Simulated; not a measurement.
The input, for the program:

```yaml
crystal:
  periodic: [false, false, false]
  atoms:
    - {symbol: F, position_ang: [0.000000, -0.645985, 1.436381]}
    - {symbol: Ge, position_ang: [0.000000, 0.314554, -0.019243]}
    - {symbol: O, position_ang: [0.000000, -0.661055, -1.618255]}
basis:
  gaussian: {orbitals: STO-3G, point_charges: [{charge: -0.50, position_ang: [4.211, -0.347, 0.711]}]}
magnetization: {spin_polarized: false, initial_magnetization: 1}
correlation: {method: mp2, frozen_orbitals: {F: 0}}
```

```sh
$ dft run in.yaml --threads 1 --pin off --events-out ev --progress --plain --max-ram 2393MiB
```

One thing in this input was set wrong on purpose, beside settings that are merely unusual. What is the gravest fault, and what does the program do?

Wrong frozen-orbital counts. How the run ends: refused.
```
Error: "frozen_orbitals" has no count for Ge
```

Timing: the MP2/STO-3G run behind this (3 atoms in its input) lasted 0.03 s of wall time on one thread of Arm Neoverse V2. The host was shared, so the time is rough. The program was a development build.
